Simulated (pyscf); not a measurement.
A first-order saddle from PySCF, ωB97X-D3(BJ)/def2-SVP:

```xyz
11

B     -1.7431    -0.2635    -0.5638
N     -1.6598     0.0782     0.9186
H     -1.5236    -1.4181    -0.8616
H     -2.5672     0.3476    -1.2100
H     -1.5378    -0.7063     1.5523
H     -2.3732     0.7085     1.2731
Si     0.1438     0.9832     0.1061
H     -0.5929     0.3061    -1.1238
H      1.2405     1.4459    -0.8364
H      0.8769     0.0613     1.0138
H     -0.4287     2.2717     0.5791
```
Charge 0, spin multiplicity 1.

Surface: singlet, charge 0. Lowest wavenumbers (cm⁻¹): 207i, 127, 388, 458, 516.

Question: Name the species on either side of this saddle.

Answer: H₂B–NH₂ (SMILES BN) + SiH₄ (SMILES [SiH4]) ⇌ BH₃ (SMILES B) + H₂N–SiH₃ (SMILES N[SiH3]), a four-centre exchange read from left to right: B–N, H–Si broken and B–H, N–Si formed. At CCSD(T)/def2-TZVPP + ΔMP2(QZVPP) it lies +17.6 kcal/mol from the left side and -9.1 kcal/mol from the right (each side as separated species at their lowest minima found). On the product side the descent ends in an adduct with a B–N contact (not fully relaxed), 28.9 kcal/mol under the separated species and 17.5 kcal/mol under the saddle at ωB97X-D3(BJ)/def2-TZVP. At CCSD(T) the saddle lies under the separated products, which points to a path from their complex (located at ωB97X-D3(BJ) alone), and parting the products costs more than the saddle. What is counted as broken (B–N) persists as a longer contact in the product adduct; parting that adduct is a step of its own. At ωB97X-D3(BJ) the barrier from the zero used here is 14.8 kcal/mol. This is the saddle that the search found; another between the same sides may lie lower. The CCSD(T) − MP2 part came from the unnamed code, without density fitting, on the same reference.
